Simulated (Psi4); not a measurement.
# PH (SMILES [PH]): UMN15/def2-SVP (sweep point 5)

Aim: the vertical electron affinity of PH at UMN15/def2-SVP (sweep point 5), from 2 runs. 

Program for the calculation: Psi4 1.11.

4 further runs of the same task are left out: 4 set aside as unsound or not needed.

## Step 1: The structure to begin with

The species is PH (2 atoms), meant as a triplet with charge 0. SMILES: `[PH]`. Geometry: relaxed at GFN2-xTB.

Bond lengths: P1–H2 1.399 Å.

## Step 2: The energy at UMN15/def2-SVP (sweep point 5)

job.dat

```
memory 1.6 GB

molecule mol {
  0 3
  P      0.00000000     0.00000000     0.00000000
  H      0.00000000     0.00000000     2.64385913
  units au
  symmetry c1
}

set globals {
  reference uks
  puream true
  scf_type pk
  dft_radial_points 75
  dft_spherical_points 302
  maxiter 150
}

energy("mn15/def2-SVP")
print_variables()
```

Launch:

```sh
psi4 -i job.dat -o job.out -n 1
```

job.out:

```text
[...]
  Running in c1 symmetry.
[...]
  Nuclear repulsion =    5.673524670733875
[...]
  Multiplicity = 3
[...]
  Nalpha       = 9
  Nbeta        = 7
[...]
    Number of basis functions: 23
[...]
   @UKS iter   1:  -341.60557248146677   -3.70009e-01   5.54376e-03 ADIIS/DIIS
[...]
   @UKS iter   7:  -341.61610050157395   -1.33336e-08   7.19241e-07 DIIS
[...]
   @S^2 Observed:                2.008451003E+00
[...]
    Orbital Energies [Eh]
    ---------------------
    Alpha Occupied:
       1A    -76.098983     2A     -6.391382     3A     -4.752545
       4A     -4.752545     5A     -4.745991     6A     -0.644234
       7A     -0.376647     8A     -0.276849     9A     -0.276849
    Alpha Virtual:
      10A      0.091655    11A      0.260861    12A      0.386592
      13A      0.515483    14A      0.515483    15A      0.526827
      16A      0.526828    17A      0.527944    18A      0.527944
      19A      0.666661    20A      0.888613    21A      1.559688
      22A      1.559688    23A      2.161455
[...]
  @UKS Final Energy:  -341.61610050157395
   => Energetics <=
    Nuclear Repulsion Energy =              5.6735246707338751
    One-Electron Energy =                -483.4325050708733329
    Two-Electron Energy =                 149.4536828509193072
    DFT Exchange-Correlation Energy =     -13.3108029523537610
    Empirical Dispersion Energy =           0.0000000000000000
    VV10 Nonlocal Energy =                  0.0000000000000000
    Total Energy =                       -341.6161005015739534
[...]
 Multipole Moments:
 ------------------------------------------------------------------------------------
     Multipole            Electronic (a.u.)      Nuclear  (a.u.)        Total (a.u.)
 ------------------------------------------------------------------------------------
 L = 1.  Multiply by 2.5417464519 to convert [e a0] to [Debye]
 Dipole X            :          0.0000000            0.0000000            0.0000000
 Dipole Y            :          0.0000000            0.0000000            0.0000000
 Dipole Z            :         -1.0594517            1.3108184            0.2513667
 Magnitude           :                                                    0.2513667
[...]
```

It took 2.1 s on 1 thread of Intel Xeon Platinum 8488C (Sapphire Rapids), shared host; peak memory 0.26 GiB.

## Step 3: The doublet anion, same level

input.dat

```
memory 1600 mb

molecule m {
  -1 2
  P      0.00000000     0.00000000     0.00000000
  H      0.00000000     0.00000000     2.64385913
  units au
  symmetry c1
}

set basis def2-SVP
set reference uks
set puream true
set scf_type pk
set dft_radial_points 75
set dft_spherical_points 302
set maxiter 150

energy("mn15")
print_variables()
```

Launch:

```sh
psi4 input.dat output.dat -n 1
```

output.dat:

```text
[...]
  Running in c1 symmetry.
[...]
  Nuclear repulsion =    5.673524670733875
[...]
  Multiplicity = 2
[...]
  Nalpha       = 9
  Nbeta        = 8
[...]
    Number of basis functions: 23
[...]
   @UKS iter   1:  -341.53659127526021   -3.01028e-01   1.39177e-02 ADIIS/DIIS
[...]
   @UKS iter   7:  -341.61450714682536   -1.53572e-08   5.29521e-07 DIIS
[...]
   @S^2 Observed:                7.524024205E-01
[...]
    Orbital Energies [Eh]
    ---------------------
    Alpha Occupied:
       1A    -75.744015     2A     -6.035711     3A     -4.402036
       4A     -4.396721     5A     -4.385044     6A     -0.311130
       7A     -0.066648     8A      0.041675     9A      0.063986
    Alpha Virtual:
      10A      0.352697    11A      0.539104    12A      0.642761
      13A      0.801496    14A      0.840181    15A      0.866836
      16A      0.883001    17A      0.885358    18A      0.889172
      19A      0.944646    20A      1.194425    21A      1.826966
      22A      1.844354    23A      2.427233
[...]
  @UKS Final Energy:  -341.61450714682536
   => Energetics <=
    Nuclear Repulsion Energy =              5.6735246707338751
    One-Electron Energy =                -488.8276485424339057
    Two-Electron Energy =                 155.0089000139045652
    DFT Exchange-Correlation Energy =     -13.4692832890298799
    Empirical Dispersion Energy =           0.0000000000000000
    VV10 Nonlocal Energy =                  0.0000000000000000
    Total Energy =                       -341.6145071468253605
[...]
 Multipole Moments:
 ------------------------------------------------------------------------------------
     Multipole            Electronic (a.u.)      Nuclear  (a.u.)        Total (a.u.)
 ------------------------------------------------------------------------------------
 L = 1.  Multiply by 2.5417464519 to convert [e a0] to [Debye]
 Dipole X            :          0.0000000            0.0000000            0.0000000
 Dipole Y            :          0.0000000            0.0000000            0.0000000
 Dipole Z            :         -1.2352711            1.3108184            0.0755473
 Magnitude           :                                                    0.0755473
[...]
```

Wall time 2.1 s (1 thread of Intel Xeon Platinum 8488C (Sapphire Rapids), shared host); peak memory 0.26 GiB.

## Step 4: What came out

At UMN15/def2-SVP (sweep point 5):

| quantity | value |
| --- | --- |
| triplet PH: total energy | -341.61610 Eh |
| triplet PH: dipole moment | 0.64 D |
| triplet PH: HOMO energy (highest over α and β) | -7.53 eV |
| triplet PH: LUMO energy (lowest over α and β) | -1.88 eV |
| triplet PH: ⟨S²⟩ | 2.008 |
| doublet anion: total energy | -341.61451 Eh |
| doublet anion: HOMO energy (highest over α and β) | 2.31 eV |
| doublet anion: LUMO energy (lowest over α and β) | 5.84 eV |
| doublet anion: ⟨S²⟩ | 0.752 |
| vertical electron affinity (to the doublet anion) | -0.043 eV |

In words: The anion lies 0.04 eV (4.2 kJ/mol) above the neutral: the electron isn't bound at this level, and such a value depends on the basis. Without diffuse functions anions come out too high. The HOMO (doublet anion) lies at positive energy, 2.31 eV; only total energies tell whether the electron is bound.
